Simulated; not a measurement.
**Molecular dynamics of H$_{2}$LiO, charge +1**

Input file:

```yaml
crystal:
  periodic: [false, false, false]
  atoms:
    - { symbol: Li, position_ang: [-1.21939, 0.981614, -0.576736] }
    - { symbol: O, position_ang: [0.119133, -0.095768, 0.056223] }
    - { symbol: H, position_ang: [0.823242, 0.144, 0.681956] }
    - { symbol: H, position_ang: [0.277005, -1.029846, -0.161443] }
total_charge: 1
magnetization:
  spin_polarized: true
basis:
  gaussian: { orbitals: cc-pVDZ }
hamiltonian:
  xc: cam_b3lyp
md:
  timestep: 0.5
  n_steps: 150
  ensemble: nve
  temperature: 1500.0
  initial_velocities: maxwell_boltzmann
  seed: 251175
```

Run as:

```bash
$ dft run input.yaml --threads 1 --pin off --max-ram 2048MiB --backend cpu --events-out ev --progress --plain --runs-dir out
```

It starts from a relaxed structure.

Output, in part (one step line in 2, the closing report, with atoms numbered from 0):

```
md step     0: t =     0.00 fs  T =  1500.0 K  F+E_penalty+E_count = -2278.39813779 eV  E_kin = 0.387780 eV  conserved = -2278.01035780 eV  (23 SCF iters)
md step     2: t =     1.00 fs  T =  1056.9 K  F+E_penalty+E_count = -2278.27856457 eV  E_kin = 0.273231 eV  conserved = -2278.00533390 eV  (23 SCF iters)
md step     4: t =     2.00 fs  T =   422.7 K  F+E_penalty+E_count = -2278.11150924 eV  E_kin = 0.109275 eV  conserved = -2278.00223391 eV  (23 SCF iters)
md step     6: t =     3.00 fs  T =   327.0 K  F+E_penalty+E_count = -2278.08651780 eV  E_kin = 0.084546 eV  conserved = -2278.00197194 eV  (21 SCF iters)
md step     8: t =     4.00 fs  T =   838.2 K  F+E_penalty+E_count = -2278.22109566 eV  E_kin = 0.216679 eV  conserved = -2278.00441645 eV  (22 SCF iters)
md step    10: t =     5.00 fs  T =  1362.6 K  F+E_penalty+E_count = -2278.36170172 eV  E_kin = 0.352272 eV  conserved = -2278.00942949 eV  (22 SCF iters)
md step    12: t =     6.00 fs  T =   954.8 K  F+E_penalty+E_count = -2278.25563006 eV  E_kin = 0.246823 eV  conserved = -2278.00880681 eV  (22 SCF iters)
md step    14: t =     7.00 fs  T =   160.0 K  F+E_penalty+E_count = -2278.03975709 eV  E_kin = 0.041375 eV  conserved = -2277.99838161 eV  (22 SCF iters)
md step    16: t =     8.00 fs  T =   724.0 K  F+E_penalty+E_count = -2278.19417774 eV  E_kin = 0.187172 eV  conserved = -2278.00700617 eV  (21 SCF iters)
md step    18: t =     9.00 fs  T =  1260.5 K  F+E_penalty+E_count = -2278.33604326 eV  E_kin = 0.325860 eV  conserved = -2278.01018302 eV  (22 SCF iters)
md step    20: t =    10.00 fs  T =   781.4 K  F+E_penalty+E_count = -2278.20717358 eV  E_kin = 0.202005 eV  conserved = -2278.00516837 eV  (24 SCF iters)
md step    22: t =    11.00 fs  T =   149.7 K  F+E_penalty+E_count = -2278.04084966 eV  E_kin = 0.038692 eV  conserved = -2278.00215736 eV  (23 SCF iters)
md step    24: t =    12.00 fs  T =    77.2 K  F+E_penalty+E_count = -2278.02186536 eV  E_kin = 0.019945 eV  conserved = -2278.00192053 eV  (21 SCF iters)
md step    26: t =    13.00 fs  T =   623.2 K  F+E_penalty+E_count = -2278.16553822 eV  E_kin = 0.161116 eV  conserved = -2278.00442261 eV  (22 SCF iters)
md step    28: t =    14.00 fs  T =  1182.5 K  F+E_penalty+E_count = -2278.31515400 eV  E_kin = 0.305690 eV  conserved = -2278.00946391 eV  (22 SCF iters)
md step    30: t =    15.00 fs  T =   809.2 K  F+E_penalty+E_count = -2278.21788154 eV  E_kin = 0.209207 eV  conserved = -2278.00867502 eV  (22 SCF iters)
md step    32: t =    16.00 fs  T =    76.7 K  F+E_penalty+E_count = -2278.01819419 eV  E_kin = 0.019835 eV  conserved = -2277.99835969 eV  (22 SCF iters)
md step    34: t =    17.00 fs  T =   715.2 K  F+E_penalty+E_count = -2278.19189964 eV  E_kin = 0.184889 eV  conserved = -2278.00701068 eV  (22 SCF iters)
md step    36: t =    18.00 fs  T =  1325.6 K  F+E_penalty+E_count = -2278.35289375 eV  E_kin = 0.342695 eV  conserved = -2278.01019861 eV  (22 SCF iters)
md step    38: t =    19.00 fs  T =   916.6 K  F+E_penalty+E_count = -2278.24221026 eV  E_kin = 0.236963 eV  conserved = -2278.00524748 eV  (21 SCF iters)
md step    40: t =    20.00 fs  T =   338.3 K  F+E_penalty+E_count = -2278.08969674 eV  E_kin = 0.087463 eV  conserved = -2278.00223408 eV  (23 SCF iters)
md step    42: t =    21.00 fs  T =   301.7 K  F+E_penalty+E_count = -2278.07997770 eV  E_kin = 0.078007 eV  conserved = -2278.00197073 eV  (23 SCF iters)
md step    44: t =    22.00 fs  T =   871.5 K  F+E_penalty+E_count = -2278.22976657 eV  E_kin = 0.225292 eV  conserved = -2278.00447413 eV  (23 SCF iters)
md step    46: t =    23.00 fs  T =  1440.3 K  F+E_penalty+E_count = -2278.38194174 eV  E_kin = 0.372351 eV  conserved = -2278.00959120 eV  (22 SCF iters)
md step    48: t =    24.00 fs  T =  1050.6 K  F+E_penalty+E_count = -2278.28033509 eV  E_kin = 0.271609 eV  conserved = -2278.00872611 eV  (22 SCF iters)
md step    50: t =    25.00 fs  T =   293.5 K  F+E_penalty+E_count = -2278.07422559 eV  E_kin = 0.075871 eV  conserved = -2277.99835438 eV  (22 SCF iters)
md step    52: t =    26.00 fs  T =   899.4 K  F+E_penalty+E_count = -2278.23970466 eV  E_kin = 0.232509 eV  conserved = -2278.00719581 eV  (21 SCF iters)
md step    54: t =    27.00 fs  T =  1444.5 K  F+E_penalty+E_count = -2278.38352312 eV  E_kin = 0.373437 eV  conserved = -2278.01008577 eV  (22 SCF iters)
md step    56: t =    28.00 fs  T =   984.2 K  F+E_penalty+E_count = -2278.25960849 eV  E_kin = 0.254441 eV  conserved = -2278.00516756 eV  (23 SCF iters)
md step    58: t =    29.00 fs  T =   372.2 K  F+E_penalty+E_count = -2278.09846060 eV  E_kin = 0.096227 eV  conserved = -2278.00223363 eV  (23 SCF iters)
md step    60: t =    30.00 fs  T =   303.6 K  F+E_penalty+E_count = -2278.08048011 eV  E_kin = 0.078489 eV  conserved = -2278.00199133 eV  (21 SCF iters)
md step    62: t =    31.00 fs  T =   835.3 K  F+E_penalty+E_count = -2278.22051384 eV  E_kin = 0.215953 eV  conserved = -2278.00456044 eV  (23 SCF iters)
md step    64: t =    32.00 fs  T =  1348.0 K  F+E_penalty+E_count = -2278.35813568 eV  E_kin = 0.348479 eV  conserved = -2278.00965659 eV  (22 SCF iters)
md step    66: t =    33.00 fs  T =   900.5 K  F+E_penalty+E_count = -2278.24116890 eV  E_kin = 0.232791 eV  conserved = -2278.00837794 eV  (22 SCF iters)
md step    68: t =    34.00 fs  T =   142.9 K  F+E_penalty+E_count = -2278.03538202 eV  E_kin = 0.036941 eV  conserved = -2277.99844149 eV  (23 SCF iters)
md step    70: t =    35.00 fs  T =   732.8 K  F+E_penalty+E_count = -2278.19668756 eV  E_kin = 0.189456 eV  conserved = -2278.00723166 eV  (21 SCF iters)
md step    72: t =    36.00 fs  T =  1242.6 K  F+E_penalty+E_count = -2278.33111847 eV  E_kin = 0.321228 eV  conserved = -2278.00989090 eV  (23 SCF iters)
md step    74: t =    37.00 fs  T =   779.3 K  F+E_penalty+E_count = -2278.20661759 eV  E_kin = 0.201466 eV  conserved = -2278.00515112 eV  (23 SCF iters)
md step    76: t =    38.00 fs  T =   172.4 K  F+E_penalty+E_count = -2278.04680579 eV  E_kin = 0.044568 eV  conserved = -2278.00223815 eV  (23 SCF iters)
md step    78: t =    39.00 fs  T =   109.4 K  F+E_penalty+E_count = -2278.03021909 eV  E_kin = 0.028272 eV  conserved = -2278.00194704 eV  (21 SCF iters)
md step    80: t =    40.00 fs  T =   657.0 K  F+E_penalty+E_count = -2278.17433577 eV  E_kin = 0.169846 eV  conserved = -2278.00448973 eV  (23 SCF iters)
md step    82: t =    41.00 fs  T =  1201.3 K  F+E_penalty+E_count = -2278.32018816 eV  E_kin = 0.310560 eV  conserved = -2278.00962796 eV  (22 SCF iters)
md step    84: t =    42.00 fs  T =   789.9 K  F+E_penalty+E_count = -2278.21268678 eV  E_kin = 0.204217 eV  conserved = -2278.00846970 eV  (22 SCF iters)
md step    86: t =    43.00 fs  T =    52.7 K  F+E_penalty+E_count = -2278.01207226 eV  E_kin = 0.013613 eV  conserved = -2277.99845910 eV  (23 SCF iters)
md step    88: t =    44.00 fs  T =   658.5 K  F+E_penalty+E_count = -2278.17744975 eV  E_kin = 0.170237 eV  conserved = -2278.00721250 eV  (21 SCF iters)
md step    90: t =    45.00 fs  T =  1192.1 K  F+E_penalty+E_count = -2278.31801866 eV  E_kin = 0.308174 eV  conserved = -2278.00984506 eV  (22 SCF iters)
md step    92: t =    46.00 fs  T =   764.2 K  F+E_penalty+E_count = -2278.20270518 eV  E_kin = 0.197572 eV  conserved = -2278.00513341 eV  (22 SCF iters)
md step    94: t =    47.00 fs  T =   199.5 K  F+E_penalty+E_count = -2278.05381913 eV  E_kin = 0.051575 eV  conserved = -2278.00224397 eV  (23 SCF iters)
md step    96: t =    48.00 fs  T =   179.4 K  F+E_penalty+E_count = -2278.04835166 eV  E_kin = 0.046376 eV  conserved = -2278.00197592 eV  (21 SCF iters)
md step    98: t =    49.00 fs  T =   763.0 K  F+E_penalty+E_count = -2278.20185147 eV  E_kin = 0.197238 eV  conserved = -2278.00461329 eV  (23 SCF iters)
md step   100: t =    50.00 fs  T =  1318.2 K  F+E_penalty+E_count = -2278.35049549 eV  E_kin = 0.340774 eV  conserved = -2278.00972167 eV  (22 SCF iters)
md step   102: t =    51.00 fs  T =   912.8 K  F+E_penalty+E_count = -2278.24404589 eV  E_kin = 0.235978 eV  conserved = -2278.00806752 eV  (21 SCF iters)
md step   104: t =    52.00 fs  T =   241.0 K  F+E_penalty+E_count = -2278.06099546 eV  E_kin = 0.062292 eV  conserved = -2277.99870322 eV  (22 SCF iters)
md step   106: t =    53.00 fs  T =   864.9 K  F+E_penalty+E_count = -2278.23086921 eV  E_kin = 0.223587 eV  conserved = -2278.00728249 eV  (21 SCF iters)
md step   108: t =    54.00 fs  T =  1380.3 K  F+E_penalty+E_count = -2278.36645869 eV  E_kin = 0.356829 eV  conserved = -2278.00963000 eV  (23 SCF iters)
md step   110: t =    55.00 fs  T =   965.1 K  F+E_penalty+E_count = -2278.25470423 eV  E_kin = 0.249503 eV  conserved = -2278.00520105 eV  (22 SCF iters)
md step   112: t =    56.00 fs  T =   402.0 K  F+E_penalty+E_count = -2278.10625205 eV  E_kin = 0.103915 eV  conserved = -2278.00233750 eV  (23 SCF iters)
md step   114: t =    57.00 fs  T =   361.8 K  F+E_penalty+E_count = -2278.09554358 eV  E_kin = 0.093539 eV  conserved = -2278.00200412 eV  (22 SCF iters)
md step   116: t =    58.00 fs  T =   917.9 K  F+E_penalty+E_count = -2278.24187537 eV  E_kin = 0.237287 eV  conserved = -2278.00458812 eV  (22 SCF iters)
md step   118: t =    59.00 fs  T =  1451.0 K  F+E_penalty+E_count = -2278.38477764 eV  E_kin = 0.375102 eV  conserved = -2278.00967576 eV  (21 SCF iters)
md step   120: t =    60.00 fs  T =  1026.3 K  F+E_penalty+E_count = -2278.27355416 eV  E_kin = 0.265309 eV  conserved = -2278.00824553 eV  (21 SCF iters)
md step   122: t =    61.00 fs  T =   300.5 K  F+E_penalty+E_count = -2278.07642506 eV  E_kin = 0.077692 eV  conserved = -2277.99873275 eV  (22 SCF iters)
md step   124: t =    62.00 fs  T =   866.8 K  F+E_penalty+E_count = -2278.23126531 eV  E_kin = 0.224097 eV  conserved = -2278.00716841 eV  (21 SCF iters)
md step   126: t =    63.00 fs  T =  1348.4 K  F+E_penalty+E_count = -2278.35834986 eV  E_kin = 0.348586 eV  conserved = -2278.00976353 eV  (22 SCF iters)
md step   128: t =    64.00 fs  T =   882.4 K  F+E_penalty+E_count = -2278.23337911 eV  E_kin = 0.228109 eV  conserved = -2278.00527036 eV  (23 SCF iters)
md step   130: t =    65.00 fs  T =   258.4 K  F+E_penalty+E_count = -2278.06909696 eV  E_kin = 0.066790 eV  conserved = -2278.00230661 eV  (23 SCF iters)
md step   132: t =    66.00 fs  T =   169.8 K  F+E_penalty+E_count = -2278.04582595 eV  E_kin = 0.043885 eV  conserved = -2278.00194060 eV  (22 SCF iters)
md step   134: t =    67.00 fs  T =   697.1 K  F+E_penalty+E_count = -2278.18478707 eV  E_kin = 0.180208 eV  conserved = -2278.00457880 eV  (22 SCF iters)
md step   136: t =    68.00 fs  T =  1210.5 K  F+E_penalty+E_count = -2278.32262315 eV  E_kin = 0.312949 eV  conserved = -2278.00967367 eV  (21 SCF iters)
md step   138: t =    69.00 fs  T =   781.7 K  F+E_penalty+E_count = -2278.21001900 eV  E_kin = 0.202097 eV  conserved = -2278.00792223 eV  (21 SCF iters)
md step   140: t =    70.00 fs  T =   105.0 K  F+E_penalty+E_count = -2278.02599966 eV  E_kin = 0.027155 eV  conserved = -2277.99884515 eV  (22 SCF iters)
md step   142: t =    71.00 fs  T =   699.2 K  F+E_penalty+E_count = -2278.18790251 eV  E_kin = 0.180753 eV  conserved = -2278.00714989 eV  (21 SCF iters)
md step   144: t =    72.00 fs  T =  1200.4 K  F+E_penalty+E_count = -2278.31984170 eV  E_kin = 0.310317 eV  conserved = -2278.00952482 eV  (22 SCF iters)
md step   146: t =    73.00 fs  T =   797.2 K  F+E_penalty+E_count = -2278.21135808 eV  E_kin = 0.206096 eV  conserved = -2278.00526228 eV  (22 SCF iters)
md step   148: t =    74.00 fs  T =   244.2 K  F+E_penalty+E_count = -2278.06547305 eV  E_kin = 0.063140 eV  conserved = -2278.00233293 eV  (23 SCF iters)
md step   150: t =    75.00 fs  T =   221.3 K  F+E_penalty+E_count = -2278.05919457 eV  E_kin = 0.057221 eV  conserved = -2278.00197400 eV  (23 SCF iters)
Total energy: -2278.05932168 eV, -83.7171359478 hartree
Atom 0 at    -1.163786     0.955475    -0.543972 Å, force    -0.605828     0.395529    -0.318071 eV/Å
Atom 1 at     0.090555    -0.083670     0.039583 Å, force     2.838521    -3.610208     0.827314 eV/Å
Atom 2 at     0.803560     0.224263     0.687592 Å, force    -1.131111    -0.522545    -1.036882 eV/Å
Atom 3 at     0.367456    -1.122164    -0.128545 Å, force    -1.101582     3.737224     0.527638 eV/Å
Dipole moment:    -0.505314     0.438680    -0.231834 e Å
```

The run went to its last step. The conserved energy stayed within 3 meV per atom of its start (net change 2.1 meV per atom), so the integration is sound. The temperature averaged 0.46 of the 1500 K drawn at the start: a run that starts near a minimum puts about half its kinetic energy into the potential. A run of 0.075 ps of so small a system gives no equilibrium averages. Limits of this set-up: the dipole of an ion depends on the origin.

The same pairs are bonded in the first frame and the last. Pairs count as bonded within 1.25 times the sum of covalent radii (0.12 Å more for H–H).

Last frame:

```xyz
4
Properties=species:S:1:pos:R:3
Li -1.164 0.956 -0.544
O 0.091 -0.084 0.040
H 0.804 0.224 0.688
H 0.367 -1.122 -0.129
```

Run time: 2.4 min on 1 thread of Intel(R) Xeon(R) Platinum 8375C CPU @ 2.90GHz (Ice Lake), on a shared host, peak memory 0.12 GiB.
